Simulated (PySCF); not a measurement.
An EPR job on `C=CC[C](C)C` [radical].

Computed with UKS B3LYP, pcH-1 on C H, non-relativistic, mean-field spin-orbit, GIAO (PySCF 2.14.0). Geometry: GFN2-xTB. The input is one job of a driver script: a line of settings, then coordinates in Å.

Command:
```bash
OMP_NUM_THREADS=1 python probes_run.py task.json out
```

Input:
```
{"job": {"kind": "epr", "basis": "pcH-1"}, "charge": 0, "multiplicity": 2}
C      2.449893     0.472152    -0.223259
C      1.533455    -0.432946     0.071350
C      0.403860    -0.212349     1.042921
C     -0.845250    -0.033313     0.250574
C     -1.615447    -1.222438    -0.194852
C     -1.100545     1.270353    -0.413493
H      3.209622     0.296918    -0.966579
H      2.482684     1.427710     0.274317
H      1.513683    -1.383739    -0.444478
H      0.610446     0.677429     1.642143
H      0.317111    -1.077594     1.705048
H     -1.521148    -2.041636     0.516179
H     -1.269439    -1.589728    -1.169941
H     -2.671714    -0.975894    -0.309998
H     -0.679614     1.296828    -1.426921
H     -2.171893     1.451427    -0.509546
H     -0.652700     2.088852     0.146625
```

Output:
```
UKS, coarse grid
  cycle   1  E = -235.14410750  |g| = 3.51e-01
  cycle   2  E = -235.13141992  |g| = 3.93e-01
  cycle   3  E = -235.21300251  |g| = 2.21e-02
  cycle   4  E = -235.21320677  |g| = 1.60e-02
  cycle   5  E = -235.21332609  |g| = 6.38e-03
  cycle   6  E = -235.21334667  |g| = 2.74e-03
  cycle   7  E = -235.21335045  |g| = 1.24e-03
  cycle   8  E = -235.21335164  |g| = 2.72e-04
UKS, final grid
  cycle   1  E = -235.21337806  |g| = 3.22e-04
  cycle   2  E = -235.21337801  |g| = 4.53e-04
  cycle   3  E = -235.21337812  |g| = 5.44e-05
  cycle   4  E = -235.21337812  |g| = 2.33e-05
E = -235.21337812 Eh   <S^2> = 0.7542 (exact 0.7500)
g shifts (ppm)      1          2          3
  rmc          -143       -143       -143
  gc             -3         26         32
  oz_so           3        648        680
  total        -143        531        568
hyperfine (MHz)  atom isotope    a_iso     a_fc   dipolar eigenvalues
    0   13C       3.46       3.46     -3.82     -2.59      6.40
    1   13C      66.99      66.99     -7.23     -4.00     11.23
    2   13C     -27.71     -27.71     -2.16     -0.24      2.40
    3   13C     112.92     112.92    -79.10    -78.95    158.06
    4   13C     -31.41     -31.41     -1.72     -0.95      2.67
    5   13C     -29.94     -29.94     -1.67     -1.06      2.73
    6    1H       1.57       1.57     -2.26     -0.95      3.20
    7    1H      -1.22      -1.22     -1.61     -0.48      2.09
    8    1H      -2.32      -2.32     -3.72     -2.05      5.77
    9    1H      35.13      35.13     -5.11     -4.01      9.13
   10    1H      26.06      26.06     -5.02     -4.09      9.10
   11    1H      19.43      19.43     -4.91     -3.91      8.82
   12    1H     133.45     133.45     -4.63     -3.14      7.77
   13    1H      49.34      49.34     -4.86     -4.25      9.11
   14    1H     128.49     128.49     -4.39     -3.29      7.68
   15    1H      46.31      46.31     -4.85     -4.27      9.13
   16    1H      19.03      19.03     -4.92     -3.85      8.78
```

rmc, gc and oz_so are the mass-correction, gauge-correction and orbital-Zeeman/spin–orbit parts of the g shift along its three principal axes; a_iso is the isotropic hyperfine coupling and a_fc its Fermi-contact part. Atoms in this output count from 0.

Problem. Get g_iso from the total shifts.

Solution. Their mean is 319 ppm; added to g_e = 2.002319 it gives 2.00264.

Problem. How far is ⟨S²⟩ from the pure-spin value?

Solution. S = 0.5 gives S(S+1) = 0.75; the run has 0.7542, 0.0042 more.

Main results: ⟨S²⟩ 0.754; g_iso 2.0026.

One conformer (not necessarily the lowest) at the GFN2-xTB geometry, without solvent, vibrations or thermal averaging.

On an Intel Xeon 6975P-C with one thread, no GPU, shared host with 192 logical CPUs at a one-minute load of 10, this took 30 s (grids of density and orbitals included) and 0.97 GiB of memory at its peak.
Labels such as C1 count atoms from 1, the log's own numbers from 0.
